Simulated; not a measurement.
Stretching the C1–N2 bond in CN (multiplicity 2 held). Energies count from the point at 1.162 Å.


```json
[
 {"level": "RO-HF/6-31G", "energy at R = 4.649 Å (kcal/mol)": "321.34", "minus FCI/6-31G": "177.75", "cost": "-"},
 {"level": "U-HF/6-31G", "energy at R = 4.649 Å (kcal/mol)": "62.12", "minus FCI/6-31G": "-81.47", "cost": "-"},
 {"level": "RO-MP2/6-31G", "energy at R = 4.649 Å (kcal/mol)": "222.68", "minus FCI/6-31G": "79.09", "cost": "-"},
 {"level": "U-MP2/6-31G", "energy at R = 4.649 Å (kcal/mol)": "124.99", "minus FCI/6-31G": "-18.60", "cost": "-"},
 {"level": "RO-SCS-MP2/6-31G", "energy at R = 4.649 Å (kcal/mol)": "222.30", "minus FCI/6-31G": "78.72", "cost": "-"},
 {"level": "U-SCS-MP2/6-31G", "energy at R = 4.649 Å (kcal/mol)": "122.37", "minus FCI/6-31G": "-21.22", "cost": "-"},
 {"level": "FCI/6-31G", "energy at R = 4.649 Å (kcal/mol)": "143.59", "minus FCI/6-31G": "0.00", "cost": "×1"}
]
```

 Full CI is exact for the correlated electrons in its own basis alone.

The rows run from 62.12 (U-HF/6-31G) to 321.34 kcal/mol (RO-HF/6-31G).

R- and RO- levels are restricted; in cc, def2 and unpolarised 6-31G sets they are followed outwards from rest. U- levels take the lowest unrestricted solution at each point, which mixes spins at long bonds. Full CI gives the lowest state of the spin. Levels need not reach the same state.

Frozen-core correlation.

Doubts at one or more of the structures used: a restricted determinant that unrestricted orbitals would lower (RO-HF/6-31G, RO-MP2/6-31G, RO-SCS-MP2/6-31G); a spin-contaminated determinant (U-HF/6-31G, U-MP2/6-31G, U-SCS-MP2/6-31G).

Codes used: the program with Gaussian orbitals.

Costs are rough ratios of core time to FCI/6-31G (about 40 s over the structures, on one shared machine); a dash marks a level with no comparable run of its own.
